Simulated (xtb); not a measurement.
xtb input:

```bash
xtb mol.xyz --gfn 1 --opt tight --chrg 0 --uhf 0
```
mol.xyz:
```
7

C     -0.00105023    -0.00044593     0.21807837
C     -0.00682676    -0.00289863     1.41756777
C      0.00595226     0.00252732    -1.23597935
H     -0.01194066    -0.00506999     2.47946412
H      0.01516829     1.02317495    -1.62370089
H      0.88736845    -0.51296496    -1.62264162
H     -0.87904773    -0.50023658    -1.63112234
```

**Question.** What final total energy does it print?

**Answer.** -8.42484 Eh (GFN1-xTB).
